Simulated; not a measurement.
## C2H4FNO2, SMILES OC=NC(O)F: a single point in a Gaussian basis

Run with an electronic-structure code, Python API.

`run_energy.py`:
```python
from pathlib import Path

import dft
import numpy as np
from rdkit import Chem
from rdkit.Chem import AllChem


def main() -> None:
    rd = Chem.AddHs(Chem.MolFromSmiles("OC=NC(O)F"))
    AllChem.EmbedMolecule(rd, randomSeed=373)
    AllChem.UFFOptimizeMolecule(rd)
    geometry = dft.Crystal.molecule()
    for atom, xyz in zip(rd.GetAtoms(), rd.GetConformer().GetPositions()):
        geometry = geometry.atom(atom.GetSymbol(), xyz.round(5).tolist())

    setup = geometry.calculation()
    setup = setup.basis(gaussian="6-31G*").functional("revpbe0")
    setup = setup.forces().orbitals()
    result = setup.run(threads=1, runs_dir="runs")
    r = result.report

    print(f"E = {r['free_energy_ev']:.6f} eV = {r['free_energy_ev'] / 27.211386246:.7f} Ha")
    print("converged:", r["converged"], " doubts:", r["published_state_doubts"] or "none")

    symbols = [site.symbol for site in geometry.cartesian_sites]
    forces = np.array(r["forces_ev_ang"])
    print("largest force", round(float(np.linalg.norm(forces, axis=1).max()), 4), "eV/A, rms", round(float(np.sqrt((forces ** 2).mean())), 4))

    charges = r["charge_distribution"]
    print("dipole moment", round(4.803205 * float(np.linalg.norm(charges["dipole_moment_e_ang"])), 3), "D")
    print("Mulliken:", [(s, round(q, 3)) for s, q in zip(symbols, charges["mulliken_charges_e"])])

    lines = Path(r["orbitals_path"]).read_text().splitlines()
    field_of = lambda key: [line.split("=")[1].strip() for line in lines if line.startswith(key)]
    orbitals = [(27.211386 * float(e), s, float(n)) for e, s, n in zip(field_of("Ene="), field_of("Spin="), field_of("Occup="))]
    homo = max(e for e, _, n in orbitals if n > 0.5)
    lumo = min(e for e, _, n in orbitals if n < 0.5)
    print(f"HOMO {homo:.3f} eV, LUMO {lumo:.3f} eV, gap {lumo - homo:.3f} eV")


if __name__ == "__main__":
    main()
```

```console
$ python run_energy.py
E = -10433.604484 eV = -383.4278926 Ha
converged: True  doubts: none
largest force 5.6009 eV/A, rms 1.2325
dipole moment 1.634 D
Mulliken: [('O', -0.621), ('C', 0.273), ('N', -0.453), ('C', 0.466), ('O', -0.614), ('F', -0.306), ('H', 0.453), ('H', 0.226), ('H', 0.156), ('H', 0.421)]
HOMO -7.366 eV, LUMO -0.108 eV, gap 7.258 eV
```

Caveats:
- Total energies depend on the basis set; only differences at equal settings carry meaning.
- The geometry is a force-field or estimated start, not a minimum of this method, and the basis set is short of its limit.
- Levels such as HOMO and LUMO are orbital energies: with these approximate functionals they aren't the ionisation energy and electron affinity, and their gap isn't the fundamental gap.
- Finished in 8.6 s on 1 thread of Arm Neoverse N1, with other jobs on the host, peak memory 0.3 GiB.
